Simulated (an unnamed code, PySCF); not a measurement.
C5H5N, SMILES c1ccncc1.

Coordinates come from a ωB97X-D3(BJ)/def2-SVP optimisation.

Vertical ionisation energy (IE) and electron affinity (EA) in eV. Rows of orbital energies are one-electron estimates. Where ΔSCF, EOM or ADC give a negative EA the extra electron is unbound and the value depends on the basis.

```csv
level,IE,EA
"−ε(HOMO), −ε(LUMO), PBE0/def2-TZVP (PySCF)",7.41,0.85
"ΔSCF, ωB97X-V/def2-SVPD (unnamed code), final states of multiplicity 2 and 2",9.66,-1.08
```

Question: What vertical singlet–triplet gap does ΔSCF give with ωB97X-V/def2-SVPD (unnamed code)? (The exact figures need the calculation; the answer reports its results.)

Answer: 4.36 eV (triplet above singlet where positive).
